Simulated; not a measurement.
Input (PBE0/def2-QZVPP): A basis named .json is the Basis Set Exchange file of that set.

Input:
```yaml
crystal:
  periodic: [false, false, false]
  atoms:
    - {symbol: C, position_ang: [-0.00159204, -0.00021295, -0.45999677]}
    - {symbol: C, position_ang: [0.00380641, 0.00050915, 1.09980700]}
    - {symbol: F, position_ang: [-0.02191591, 1.25327827, -0.84171461]}
    - {symbol: F, position_ang: [1.09229255, -0.61076651, -0.84470792]}
    - {symbol: F, position_ang: [-1.07911077, -0.64368004, -0.83717749]}
    - {symbol: N, position_ang: [0.00772575, 0.00103340, 2.23224164]}
    - {symbol: H, position_ang: [0.01124075, 0.00150357, 3.24784744]}
basis:
  gaussian:
    orbitals: def2-QZVPP.json
hamiltonian:
  xc: {name: PBE0}
total_charge: 1
```

End of the output:

```
integrals: 0.32 GiB planned
1132 factors; their error is unknown
mean field: 2.79 GiB planned
mean field evaluation 1: about -11707.3738 eV, gradient 7.5e1 eV
mean field evaluation 2: about -11702.3199 eV, gradient 9.6e1 eV
mean field evaluation 4: about -11714.4976 eV, gradient 6.7e0 eV
mean field evaluation 8: about -11714.5734 eV, gradient 1.7e-1 eV
mean field evaluation 16: about -11714.5796 eV, gradient 1.4e-4 eV
mean field -11714.57957903 eV, -430.5028591022 hartree, gradient 1.3e-5 eV, S^2 0.000000; 0 other end points of the search recorded, 0 dependent functions left out
reference -11714.57960278 eV, -430.5028599750 hartree; 23, 23 occupied and 349, 349 virtual orbitals, 1132 factors
Total energy: -11714.57960278 eV, -430.5028599750 hartree
```
